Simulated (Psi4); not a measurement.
# C3H5Cl (allyl chloride): levels of theory compared

Aim: a comparison of 3 runs (HF/STO-3G, TPSSh/def2-SVP, wB97X-V/def2-SVP) of C3H5Cl (allyl chloride). 

The results are computed with Psi4 1.11.

1 further run of the same task is left out (set aside as unsound or not needed).

## Step 1: The system as given

C3H5Cl has 9 atoms, charge 0, and is taken as a singlet. As SMILES, `C=CCCl`. The C3–Cl4 distance was set to 3.231 Å, away from the relaxed value. At this shape a bond of the SMILES string is far longer than usual.

Bond lengths: C1–C2 1.325 Å, C2–C3 1.483 Å, C1–H5 1.083 Å, C1–H6 1.085 Å, C2–H7 1.087 Å, C3–H8 1.089 Å, C3–H9 1.090 Å. Angles: C1–C2–C3 123.4°, C1–C2–H7 120.5°, C3–C2–H7 116.1°, C2–C1–H5 121.5°, C2–C1–H6 121.4°, C2–C3–H8 111.7°, C2–C3–H9 111.8°, H5–C1–H6 117.1°, H8–C3–H9 109.3°.

## Step 2: A single-point energy at HF/STO-3G (run 1)

Input file job.dat:

```
memory 2200 mb

molecule {
  0 1
  C      0.083046     2.537917     0.203297
  C      0.748606     1.394007     0.262757
  C      0.458586     0.331217     1.255457
  Cl    -0.392790    -2.419870    -0.209260
  H      0.334156     3.301767    -0.522803
  H     -0.737434     2.751347     0.881147
  H      1.558816     1.191537    -0.432313
  H     -0.361944     0.608737     1.915517
  H      1.336136     0.085157     1.854197
  symmetry c1
}

set basis STO-3G
set puream true
set e_convergence 1e-09
set d_convergence 1e-08
set scf_type pk

result, w = energy('hf', return_wfn=True)
oeprop(w, 'MULLIKEN_CHARGES', 'MAYER_INDICES', 'WIBERG_LOWDIN_INDICES', title='HF')
```

Run with:

```console
psi4 -i job.dat -o job.out -n 1
```

job.out:

```text
[...]
  Running in c1 symmetry.
[...]
  Nuclear repulsion =  116.048929726380422
[...]
  Multiplicity = 1
[...]
  Nalpha       = 20
  Nbeta        = 20
[...]
    Number of basis functions: 29
[...]
   @RHF iter   1:  -569.33783103446319   -2.71279e+00   7.89264e-03 DIIS/ADIIS
[...]
   @RHF iter  14:  -569.43607486498388   -6.13909e-12   7.17533e-09 DIIS
[...]
    Orbital Energies [Eh]
    ---------------------
    Doubly Occupied:
       1A   -103.455131     2A    -11.186521     3A    -11.125678
       4A    -11.112387     5A    -10.159752     6A     -7.602471
       7A     -7.599218     8A     -7.599215     9A     -1.100250
      10A     -0.949810    11A     -0.821120    12A     -0.788996
      13A     -0.682926    14A     -0.630782    15A     -0.584876
      16A     -0.528925    17A     -0.420267    18A     -0.261754
      19A     -0.261713    20A     -0.213881
[...]
  @RHF Final Energy:  -569.43607486498388
   => Energetics <=
    Nuclear Repulsion Energy =            116.0489297263804218
    One-Electron Energy =               -1016.7986665733881182
    Two-Electron Energy =                 331.3136619820238593
    Total Energy =                       -569.4360748649838797
[...]
 Multipole Moments:
 ------------------------------------------------------------------------------------
     Multipole            Electronic (a.u.)      Nuclear  (a.u.)        Total (a.u.)
 ------------------------------------------------------------------------------------
 L = 1.  Multiply by 2.5417464519 to convert [e a0] to [Debye]
 Dipole X            :         -1.4220514            2.1628973            0.7408459
 Dipole Y            :         -7.6946220           10.9209168            3.2262949
 Dipole Z            :         -1.7096758            2.8093463            1.0996705
 Magnitude           :                                                    3.4881380
[...]
  Mulliken Charges: (a.u.)
   Center  Symbol    Alpha    Beta     Spin     Total
       1     C     3.03171  3.03171  0.00000 -0.06341
       2     C     3.02972  3.02972  0.00000 -0.05944
       3     C     2.97221  2.97221  0.00000  0.05558
       4    CL     8.74072  8.74072  0.00000 -0.48144
       5     H     0.44699  0.44699  0.00000  0.10603
       6     H     0.45232  0.45232  0.00000  0.09535
       7     H     0.45009  0.45009  0.00000  0.09983
       8     H     0.44101  0.44101  0.00000  0.11797
       9     H     0.43524  0.43524  0.00000  0.12953
   Total alpha = 20.00000, Total beta = 20.00000, Total charge =  0.00000
[...]
```

It took 2.6 s on 1 thread of Intel Xeon Platinum 8259CL at 2.50GHz (Skylake/Cascade Lake), shared host; peak memory 0.18 GiB.

## Step 3: A single-point energy at TPSSh/def2-SVP (run 2)

Input file job.json:

```json
{
 "schema_name": "qcschema_input",
 "schema_version": 1,
 "molecule": {
  "schema_name": "qcschema_molecule",
  "schema_version": 2,
  "symbols": ["C", "C", "C", "Cl", "H", "H", "H", "H", "H"],
  "geometry": [0.1569342, 4.79596806, 0.38417565, 1.41466032, 2.63429145, 0.49653877, 0.86660194, 0.62590942, 2.37246989, -0.74226552, -4.57289156, -0.39544409, 0.63146332, 6.23943536, -0.98795449, -1.39354829, 5.1992923, 1.66512651, 2.94573532, 2.2516786, -0.81695317, -0.68397503, 1.15034621, 3.61980252, 2.52493111, 0.16092341, 3.50392451],
  "molecular_charge": 0,
  "molecular_multiplicity": 1,
  "fix_symmetry": "c1"
 },
 "driver": "energy",
 "model": {
  "method": "tpssh",
  "basis": "def2-SVP"
 },
 "keywords": {
  "reference": "rks",
  "puream": true,
  "e_convergence": 1e-09,
  "d_convergence": 1e-08,
  "scf_type": "pk",
  "dft_radial_points": 99,
  "dft_spherical_points": 590
 }
}
```

Run with:

```console
psi4 --qcschema job.json -n 1 --memory 2200MB
```

stdout:

```text
[...]
  Running in c1 symmetry.
[...]
  Nuclear repulsion =  116.048929745359146
[...]
  Multiplicity = 1
[...]
  Nalpha       = 20
  Nbeta        = 20
[...]
    Number of basis functions: 85
[...]
   @RKS iter   1:  -576.70094365750901   -2.69952e-01   9.64838e-03 ADIIS/DIIS
[...]
   @RKS iter  16:  -577.18296376827561   -2.38742e-12   1.66404e-09 DIIS
[...]
    Orbital Energies [Eh]
    ---------------------
    Doubly Occupied:
       1A   -101.280020     2A    -10.224630     3A    -10.187050
       4A    -10.183645     5A     -9.302253     6A     -7.058899
       7A     -7.047651     8A     -7.047623     9A     -0.817954
      10A     -0.701280    11A     -0.684668    12A     -0.582662
      13A     -0.502985    14A     -0.463584    15A     -0.425236
      16A     -0.386139    17A     -0.334249    18A     -0.248745
      19A     -0.226366    20A     -0.226179
[...]
  @RKS Final Energy:  -577.18296376827561
   => Energetics <=
    Nuclear Repulsion Energy =            116.0489297453591462
    One-Electron Energy =               -1022.0705421785147564
    Two-Electron Energy =                 370.6163993381608179
    DFT Exchange-Correlation Energy =     -41.7777506732807495
    Empirical Dispersion Energy =           0.0000000000000000
    VV10 Nonlocal Energy =                  0.0000000000000000
    Total Energy =                       -577.1829637682754992
[...]
 Multipole Moments:
 ------------------------------------------------------------------------------------
     Multipole            Electronic (a.u.)      Nuclear  (a.u.)        Total (a.u.)
 ------------------------------------------------------------------------------------
 L = 1.  Multiply by 2.5417464519 to convert [e a0] to [Debye]
 Dipole X            :         -1.5914633            2.1628973            0.5714340
 Dipole Y            :         -8.4255809           10.9209168            2.4953359
 Dipole Z            :         -2.1075510            2.8093463            0.7017953
 Magnitude           :                                                    2.6543841
[...]
```

The result, in JSON:

```text
{
 "driver": "energy",
 "model": {
  "method": "tpssh",
  "basis": "def2-SVP"
 },
 "success": true,
 "return_result": -577.1829637682756,
 "properties": {
  "calcinfo_nbasis": 85,
  "calcinfo_nmo": 85,
  "calcinfo_nalpha": 20,
  "calcinfo_nbeta": 20,
  "calcinfo_natom": 9,
  "nuclear_repulsion_energy": 116.04892974535915,
  "return_energy": -577.1829637682756,
  "scf_one_electron_energy": -1022.0705421785148,
  "scf_two_electron_energy": 370.6163993381608,
  "scf_xc_energy": -41.77775067328075,
  "scf_dipole_moment": [0.5714339920146041, 2.4953359045106254, 0.7017953318556271],
  "scf_total_energy": -577.1829637682756,
  "scf_iterations": 16
 }
}
```

Wall time 97 s (1 thread of Intel Xeon Platinum 8259CL at 2.50GHz (Skylake/Cascade Lake), shared host); peak memory 1.1 GiB.

## Step 4: The energy at wB97X-V/def2-SVP (run 3)

Input file job.py:

```python
import psi4

psi4.set_memory(2200000000)
psi4.set_num_threads(1)
psi4.set_output_file('psi4.out', False)

geom = psi4.geometry("""
0 1
C
C 1 1.324778
C 2 1.482932 1 123.41001
Cl 3 3.2309 2 110.99622 1 119.62299
H 1 1.083395 2 121.49536 3 178.76563
H 1 1.085459 5 117.0714 2 179.93069
H 2 1.086534 1 120.45211 5 -0.88651
H 3 1.089021 2 111.74377 7 179.86947
H 3 1.090472 8 109.33257 2 124.3481
units angstrom
symmetry c1
""")

options = {'basis': 'def2-SVP', 'puream': True, 'e_convergence': 1e-09, 'd_convergence': 1e-08, 'scf_type': 'pk', 'dft_radial_points': 99, 'dft_spherical_points': 590}
psi4.set_options(options)

E, wfn = psi4.energy("wb97x-v", return_wfn=True)
print(f'total energy {E:.8f} hartree = {E * 27.211386:.5f} eV')
for k, v in sorted(psi4.core.scalar_variables().items()):
    print(f'{k:45s} {v:18.10f}')
```

Run with:

```console
python job.py
```

psi4.out:

```text
[...]
  Running in c1 symmetry.
[...]
  Nuclear repulsion =  116.048923722187340
[...]
  Multiplicity = 1
[...]
  Nalpha       = 20
  Nbeta        = 20
[...]
    Number of basis functions: 85
[...]
   @RKS iter   1:  -576.90065272006143   -8.78334e-01   4.79758e-03 ADIIS/DIIS
[...]
   @RKS iter  15:  -577.01917981440874   -6.59384e-12   3.99202e-09 DIIS
[...]
    Orbital Energies [Eh]
    ---------------------
    Doubly Occupied:
       1A   -101.406123     2A    -10.406909     3A    -10.350649
       4A    -10.345424     5A     -9.466080     6A     -7.228815
       7A     -7.218352     8A     -7.218330     9A     -0.979206
      10A     -0.855429    11A     -0.818150    12A     -0.725236
      13A     -0.641317    14A     -0.599103    15A     -0.557814
      16A     -0.511168    17A     -0.452715    18A     -0.335158
      19A     -0.335013    20A     -0.327537
[...]
  @RKS Final Energy:  -577.01917981440874
   => Energetics <=
    Nuclear Repulsion Energy =            116.0489237221873395
    One-Electron Energy =               -1021.9791746612219185
    Two-Electron Energy =                 362.2909079504371448
    DFT Exchange-Correlation Energy =     -33.5432754077438844
    Empirical Dispersion Energy =           0.0000000000000000
    VV10 Nonlocal Energy =                  0.1634385819324741
    Total Energy =                       -577.0191798144087443
[...]
 Multipole Moments:
 ------------------------------------------------------------------------------------
     Multipole            Electronic (a.u.)      Nuclear  (a.u.)        Total (a.u.)
 ------------------------------------------------------------------------------------
 L = 1.  Multiply by 2.5417464519 to convert [e a0] to [Debye]
 Dipole X            :          5.6031476           -7.7091890           -2.1060414
 Dipole Y            :         -1.7137724            2.2097435            0.4959711
 Dipole Z            :          6.1851110           -8.2172022           -2.0320913
 Magnitude           :                                                    2.9682979
[...]
```

On the terminal:

```text
total energy -577.01917981 hartree = -15701.49163 eV
CURRENT ENERGY                                   -577.0191798144
CURRENT REFERENCE ENERGY                         -577.0191798144
DD SOLVATION ENERGY                                 0.0000000000
DFT FUNCTIONAL TOTAL ENERGY                      -577.0191798144
DFT TOTAL ENERGY                                 -577.0191798144
DFT VV10 ENERGY                                     0.1634385819
DFT XC ENERGY                                     -33.5432754077
GRID ELECTRONS ALPHA                               19.9999997071
GRID ELECTRONS BETA                                19.9999997071
GRID ELECTRONS TOTAL                               39.9999994141
NUCLEAR REPULSION ENERGY                          116.0489237222
ONE-ELECTRON ENERGY                             -1021.9791746612
PCM POLARIZATION ENERGY                             0.0000000000
PE ENERGY                                           0.0000000000
SCF ITERATION ENERGY                             -577.0191798144
SCF ITERATIONS                                     15.0000000000
SCF TOTAL ENERGY                                 -577.0191798144
TWO-ELECTRON ENERGY                               362.2909079504
XC GRID RADIAL POINTS                              99.0000000000
XC GRID SPHERICAL POINTS                          590.0000000000
XC GRID TOTAL POINTS                           495518.0000000000
```

It took 5.1 min on 1 thread of Intel Xeon Platinum 8259CL at 2.50GHz (Skylake/Cascade Lake), shared host; peak memory 1.3 GiB.

## Step 5: The series

```
run             level                 properties         integration grid  energy (Eh)  dipole moment (D)  HOMO energy (eV)  LUMO energy (eV)  wall time
  1         HF/STO-3G  (mulliken, mayer, wiberg)                        –  -569.436075               8.87             -5.82              0.15      2.6 s
  2    TPSSh/def2-SVP                          –  99 radial × 590 angular  -577.182964               6.75             -6.15             -5.03       97 s
  3  wB97X-V/def2-SVP                          –  99 radial × 590 angular  -577.019180               7.54             -8.91             -2.94    5.1 min
```

## Step 6: Summary of results

```
            quantity          value
 run 3: total energy  -577.01918 Eh
run 3: dipole moment         7.54 D
  run 3: HOMO energy       -8.91 eV
  run 3: LUMO energy       -2.94 eV
run 3: HOMO–LUMO gap        5.97 eV
```

What this shows: The dipole moment (its size) runs from 6.75 D (TPSSh/def2-SVP) to 8.87 D (HF/STO-3G). The two ends differ in method and basis. The HOMO–LUMO gap runs from 1.13 eV (TPSSh/def2-SVP) to 5.97 eV (wB97X-V/def2-SVP). Totals of different functionals can't be ranked against each other. In run 1 the basis is minimal, so the values are rough. In runs 1, 2, 3 a closed-shell determinant meets a far-stretched bond, which it describes badly. All runs together took 6.8 min, the longest 5.1 min.
